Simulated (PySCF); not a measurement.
These are calculated values, M06-2X/def2-TZVP in PySCF (grid level 3) at geometries from PBE0-D3(BJ)/def2-SVP. Enthalpies at 298.15 K use unscaled PBE0-D3(BJ)/def2-SVP harmonic frequencies.

Rank by proton affinities (298 K, kJ/mol) at the best site tried, lowest first.
A. `N=[PH3]` (H4NP)
B. `[SiH3]P` (H5PSi)
C. `[AlH2][Cl]` (AlClH2)
D. 1-propanethiol, `CCCS` (C3H8S)
E. carbonyl sulfide, `O=C=S` (COS)
F. nitrogen molecule, `N#N` (N2)

F (480), E (614), C (651), D (792), B (831), A (953).

Sites or products: `[AlH2][Cl]` (AlClH2): `[AlH2][ClH+]`; nitrogen molecule: `N#[NH+]`; `[SiH3]P` (H5PSi): `[SiH3][PH3+]`; carbonyl sulfide: `O=C=[SH+]`; 1-propanethiol: `CCC[SH2+]`; `N=[PH3]` (H4NP): `[NH2+]=[PH3]`.

Others at the same level:
```jsonl
{"molecule": "water, O (H2O)", "proton affinities (298 K, kJ/mol) at the best site tried": "693"}
{"molecule": "P (PH3)", "proton affinities (298 K, kJ/mol) at the best site tried": "778"}
{"molecule": "F[SiH2][AsH2] (AsFH4Si)", "proton affinities (298 K, kJ/mol) at the best site tried": "782"}
{"molecule": "BP (BH4P)", "proton affinities (298 K, kJ/mol) at the best site tried": "788"}
{"molecule": "methylamine, CN (CH5N)", "proton affinities (298 K, kJ/mol) at the best site tried": "893"}
```

Notes. `[AlH2][Cl]` (AlClH2): protonation of a hydridic H, with loss of H₂, was not considered; `F[SiH2][AsH2]` (AsFH4Si): protonation of a hydridic H, with loss of H₂, was not considered; `BP` (BH4P): protonation of a hydridic H, with loss of H₂, was not considered; `[SiH3]P` (H5PSi): protonation of a hydridic H, with loss of H₂, was not considered.

Time and hardware: 11 timed runs behind this (inputs of 2 to 12 atoms) took 5.7 s to 7 min of wall time each (median 37 s), on one thread of various AMD EPYC, Arm Neoverse and Intel Xeon processors. The hosts were shared with other jobs, which can slow a run.
